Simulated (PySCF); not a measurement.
# Unknown: peak-picked proton spectrum

Formula C₄H₈F₂. The spectrum was simulated from the full spin Hamiltonian at 600 MHz with 1.2 Hz Lorentzian lines, from shifts rounded to 0.01 ppm and J to 0.1 Hz, couplings under 1 Hz left out.

Maxima in Hz from TMS (height), grouped by integral:
2H: 2703.5 (4), 2702.1 (6), 2695.5 (16), 2688.4 (16), 2681.8 (6), 2680.3 (5), 2678.1 (4), 2676.7 (5), 2674.1 (4), 2672.2 (8), 2670.8 (7), 2669.4 (10), 2667.2 (6), 2663.7 (12), 2662.1 (7), 2660.2 (5), 2656.6 (6), 2655.0 (4), 2649.1 (4), 2647.5 (5), 2643.9 (5), 2642.0 (7), 2640.4 (12), 2636.8 (6), 2634.7 (10), 2633.2 (7), 2631.9 (8), 2630.0 (4), 2627.4 (5), 2626.0 (4), 2623.8 (5), 2622.2 (6), 2615.7 (16), 2608.6 (16), 2602.0 (6), 2600.6 (4)
6H: 833.0 (3), 826.3 (99), 824.3 (73), 822.2 (35), 819.2 (99), 817.1 (72), 815.1 (30), 810.8 (5), 809.2 (5), 805.0 (30), 802.9 (72), 800.8 (100), 797.8 (35), 795.7 (72), 793.7 (98), 787.0 (3)

PySCF 2.14 calculation with geometry from PBE0-D3(BJ)/def2-SVP, J: B3LYP/pcJ-1 (spin–dipole term only in couplings to heteroatoms) and KT3/pcSseg-2 with gauge-including orbitals; rapidly exchanging positions averaged, in vacuum, no relativistic terms, single conformer.

References, each an isolated molecule treated in the same way: 1H (31.35 ppm) against TMS.

Problem. Analyse the multiplets.

Solution. 1H NMR (600 MHz, computed): δ 4.42 (m, 2H), 1.35 (ddd, J = 23.6, 7.2, 1.9 Hz, 6H). These are first-order names from the parameters used; overlap and second-order distortion can hide them in the list.

Problem. What is the compound?

Solution. `C[C@@H](F)[C@@H](C)F`.

Atom-mapped SMILES (the numbers label the heavy atoms): `[CH3:1][C@@H:2]([F:3])[C@@H:4]([CH3:5])[F:6]`; H(Xn) means a hydrogen on atom n.

δ 4.42: H(C2)/H(C4), hydrogen on an sp3 CH bonded to F, coupled to F3/F6 (54.6 Hz), F3/F6 (25.2 Hz), H(C1)/H(C5) (7.2 Hz). δ 1.35: H(C1)/H(C5), hydrogen on a methyl carbon, coupled to F3/F6 (23.6 Hz), H(C2)/H(C4) (7.2 Hz), F3/F6 (1.9 Hz).

The shifts were computed for this structure.

Multiplet labels drop couplings under 1 Hz and merge nearly equal ones. Couplings among chemically equivalent protons are left out too, so labels in AA′BB′ or AA′XX′ sets are apparent multiplicities. Unscaled 3J(H,H) at this level run about 10 % above measured values. Vicinal couplings across rotatable single bonds and in flexible rings belong to the one computed conformer; a conformer average would change them.

Wall time of the runs with 14 atoms in the input: B3LYP/pcJ-1 indirect spin-spin coupling, 39 s; KT3/pcSseg-2 NMR shielding, 63 s. They ran on one thread of Arm Neoverse V1. Each time covers all that its run computed. The hosts were shared with other jobs.
